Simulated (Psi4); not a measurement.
# CH2O− (SMILES [CH2][O-]): UB3LYP/6-31G(d) (spherical functions)

Aim: the vertical ionisation energy of CH2O− at UB3LYP/6-31G* (spherical functions), from 2 runs. 

The results are computed with Psi4 1.11.

## 1. Starting point

The species is CH2O− (4 atoms), meant as a doublet with charge -1. SMILES: `[CH2][O-]`. The coordinates come from a GFN2-xTB relaxation.

Bond lengths: C1–O2 1.311 Å, C1–H3 1.124 Å, C1–H4 1.124 Å. Angles: O2–C1–H3 118.5°, O2–C1–H4 118.5°, H3–C1–H4 110.3°.

## 2. Energy and forces at UB3LYP/6-31G(d) (spherical functions)

input.json reads:

```json
{
  "schema_name": "qcschema_input",
  "schema_version": 1,
  "molecule": {
    "schema_name": "qcschema_molecule",
    "schema_version": 2,
    "symbols": ["C", "O", "H", "H"],
    "geometry": [0.06823801, -0.06149169, -0.34119005, 1.90363451, 1.31309509, 0.59465902, -1.85051431, 0.82416625, -0.5609463, -0.12137711, -2.07576966, 0.30747734],
    "molecular_charge": -1,
    "molecular_multiplicity": 2,
    "fix_symmetry": "c1",
    "fix_com": true,
    "fix_orientation": true
  },
  "driver": "gradient",
  "model": {
    "method": "b3lyp",
    "basis": "6-31G*"
  },
  "keywords": {
    "reference": "uks",
    "puream": true,
    "e_convergence": 1e-09,
    "d_convergence": 1e-08,
    "scf_type": "pk",
    "dft_radial_points": 99,
    "dft_spherical_points": 590,
    "maxiter": 200,
    "scf_properties": ["WIBERG_LOWDIN_INDICES", "MAYER_INDICES", "QUADRUPOLE"]
  }
}
```

On the command line:

```console
$ psi4 --qcschema input.json -n 1 --memory 1600MB
```

stdout:

```text
[...]
  Running in c1 symmetry.
[...]
  Nuclear repulsion =   29.357717132651171
[...]
  Multiplicity = 2
[...]
  Nalpha       = 9
  Nbeta        = 8
[...]
    Number of basis functions: 32
[...]
   @UKS iter   1:  -114.18515374520176   -2.77643e-01   2.23033e-02 ADIIS/DIIS
[...]
   @UKS iter  12:  -114.43485701969267   -1.54898e-12   7.69293e-09 DIIS
[...]
   @S^2 Observed:                7.529695313E-01
[...]
    Orbital Energies [Eh]
    ---------------------
    Alpha Occupied:
       1A    -18.793696     2A     -9.916207     3A     -0.661026
       4A     -0.321160     5A     -0.146713     6A     -0.098413
       7A     -0.054121     8A      0.062146     9A      0.154416
    Alpha Virtual:
      10A      0.364747    11A      0.436858    12A      0.498535
      13A      0.812342    14A      0.893565    15A      0.898267
      16A      1.004025    17A      1.103128    18A      1.159022
      19A      1.221637    20A      1.264758    21A      1.319028
      22A      1.814764    23A      1.826043    24A      1.856280
      25A      2.043795    26A      2.099194    27A      2.338691
[...]
  @UKS Final Energy:  -114.43485701969267
   => Energetics <=
    Nuclear Repulsion Energy =             29.3577171326511710
    One-Electron Energy =                -219.3218581563005500
    Two-Electron Energy =                  87.6621102758122674
    DFT Exchange-Correlation Energy =     -12.1328262718555635
    Empirical Dispersion Energy =           0.0000000000000000
    VV10 Nonlocal Energy =                  0.0000000000000000
    Total Energy =                       -114.4348570196926715
[...]
 Multipole Moments:
 ------------------------------------------------------------------------------------
     Multipole            Electronic (a.u.)      Nuclear  (a.u.)        Total (a.u.)
 ------------------------------------------------------------------------------------
 L = 1.  Multiply by 2.5417464519 to convert [e a0] to [Debye]
 Dipole X            :        -14.7392540           13.6666127           -1.0726412
 Dipole Y            :         -9.5492475            8.8842072           -0.6650404
 Dipole Z            :         -2.5416553            2.4566629           -0.0849924
 Magnitude           :                                                    1.2649354
 L = 2.  Multiply by 1.3450342976 to convert [e a0^2] to [Debye ang]
 Quadrupole XX       :        -46.0344698           32.4576690          -13.5768008
 Quadrupole XY       :        -20.3290967           18.6988681           -1.6302286
[...]
  -Total Gradient:
     Atom            X                  Y                   Z
    ------   -----------------  -----------------  -----------------
       1       -0.013283215255    -0.008581916904    -0.002169899804
       2        0.003970049354     0.003194919964     0.002770028172
       3        0.006000561425     0.000429031560     0.000377520126
       4        0.003311826051     0.004957461915    -0.000977779041
[...]
```

The result, in JSON:

```text
{
 "driver": "gradient",
 "model": {
  "method": "b3lyp",
  "basis": "6-31G*"
 },
 "success": true,
 "return_result": [-0.013283215255441433, -0.008581916903924375, -0.002169899803937392, 0.0039700493544456705, 0.0031949199640827763, 0.0027700281718708863, 0.006000561425305709, 0.0004290315596434738, 0.00037752012612522756, 0.0033118260508174582, 0.004957461915385972, -0.00097777904110391],
 "properties": {
  "calcinfo_nbasis": 32,
  "calcinfo_nmo": 32,
  "calcinfo_nalpha": 9,
  "calcinfo_nbeta": 8,
  "calcinfo_natom": 4,
  "nuclear_repulsion_energy": 29.35771713265117,
  "return_energy": -114.43485701969267,
  "return_gradient": [-0.013283215255441433, -0.008581916903924375, -0.002169899803937392, 0.0039700493544456705, 0.0031949199640827763, 0.0027700281718708863, 0.006000561425305709, 0.0004290315596434738, 0.00037752012612522756, 0.0033118260508174582, 0.004957461915385972, -0.00097777904110391],
  "scf_one_electron_energy": -219.32185815630055,
  "scf_two_electron_energy": 87.66211027581227,
  "scf_xc_energy": -12.132826271855564,
  "scf_dipole_moment": [-1.0726412472655156, -0.6650403547161563, -0.084992391662567],
  "scf_total_energy": -114.43485701969267,
  "scf_total_gradient": [-0.013283215255441433, -0.008581916903924375, -0.002169899803937392, 0.0039700493544456705, 0.0031949199640827763, 0.0027700281718708863, 0.006000561425305709, 0.0004290315596434738, 0.00037752012612522756, 0.0033118260508174582, 0.004957461915385972, -0.00097777904110391],
  "scf_iterations": 12
 }
}
```

Wall time 12 s (1 thread of Intel Xeon Platinum 8259CL at 2.50GHz (Skylake/Cascade Lake), shared host); peak memory 0.42 GiB.

## 3. Singlet neutral CH2O: the energy at B3LYP/6-31G(d) (spherical functions)

ch2o.in reads:

```
memory 1600 mb

molecule mol {
  C
  O 1 1.310607
  H 1 1.124336 2 118.48784
  H 1 1.124304 3 110.25346 2 141.13896
  symmetry c1
  no_reorient
  no_com
}

set basis 6-31G*
set puream true
set e_convergence 1e-09
set d_convergence 1e-08
set scf_type pk
set dft_radial_points 99
set dft_spherical_points 590

energy_value, wavefunction = energy('b3lyp', return_wfn=True)
oeprop(wavefunction, 'DIPOLE', 'QUADRUPOLE', 'MAYER_INDICES', title='B3LYP')
```

On the command line:

```console
$ psi4 ch2o.in ch2o.out -n 1
```

ch2o.out:

```text
[...]
  Running in c1 symmetry.
[...]
  Nuclear repulsion =   29.357712514764689
[...]
  Multiplicity = 1
[...]
  Nalpha       = 8
  Nbeta        = 8
[...]
    Number of basis functions: 32
[...]
   @RKS iter   1:  -114.35961993845554   -4.52110e-01   1.54503e-02 ADIIS/DIIS
[...]
   @RKS iter  11:  -114.46794413773529   -5.68434e-14   1.13273e-09 DIIS
[...]
    Orbital Energies [Eh]
    ---------------------
    Doubly Occupied:
       1A    -19.173980     2A    -10.294184     3A     -1.010732
       4A     -0.646123     5A     -0.474425     6A     -0.436404
       7A     -0.370503     8A     -0.269430
[...]
  @RKS Final Energy:  -114.46794413773529
   => Energetics <=
    Nuclear Repulsion Energy =             29.3577125147646889
    One-Electron Energy =                -213.7951794729559651
    Two-Electron Energy =                  81.7976914556487174
    DFT Exchange-Correlation Energy =     -11.8281686351927373
    Empirical Dispersion Energy =           0.0000000000000000
    VV10 Nonlocal Energy =                  0.0000000000000000
    Total Energy =                       -114.4679441377352873
[...]
 Multipole Moments:
 ------------------------------------------------------------------------------------
     Multipole            Electronic (a.u.)      Nuclear  (a.u.)        Total (a.u.)
 ------------------------------------------------------------------------------------
 L = 1.  Multiply by 2.5417464519 to convert [e a0] to [Debye]
 Dipole X            :          0.4618597           -0.5786492           -0.1167895
 Dipole Y            :         -0.1775315            0.2224048            0.0448734
 Dipole Z            :          1.2943629           -2.2444974           -0.9501345
 Magnitude           :                                                    0.9583366
 L = 2.  Multiply by 1.3450342976 to convert [e a0^2] to [Debye ang]
 Quadrupole XX       :        -10.0224342            1.4872707           -8.5351635
 Quadrupole XY       :         -1.7960723            1.7638427           -0.0322296
[...]
```

It took 6.3 s on 1 thread of Intel Xeon Platinum 8259CL at 2.50GHz (Skylake/Cascade Lake), shared host; peak memory 0.42 GiB.

## 4. Outcome

At UB3LYP/6-31G* (spherical functions):

```
                                           quantity          value
                        doublet CH2O−: total energy  -114.43486 Eh
  doublet CH2O−: HOMO energy (highest over α and β)        4.20 eV
   doublet CH2O−: LUMO energy (lowest over α and β)        7.92 eV
                                doublet CH2O−: ⟨S²⟩          0.753
            doublet CH2O−: largest force on an atom     0.821 eV/Å
                 singlet neutral CH2O: total energy  -114.46794 Eh
                singlet neutral CH2O: dipole moment         2.44 D
                  singlet neutral CH2O: HOMO energy       -7.33 eV
                  singlet neutral CH2O: LUMO energy       -2.38 eV
                singlet neutral CH2O: HOMO–LUMO gap        4.95 eV
vertical detachment energy (to the singlet neutral)      -0.900 eV
```

What this shows: The species is unbound against losing an electron at this level, by 0.90 eV (−20.8 kcal/mol); missing correlation or diffuse functions can give that sign where the real anion is bound. The largest force (doublet CH2O−) is 0.82 eV/Å: the shape isn't a stationary point for this species at this level. The HOMO (doublet CH2O−) lies at positive energy, 4.20 eV; only total energies tell whether the electron is bound.
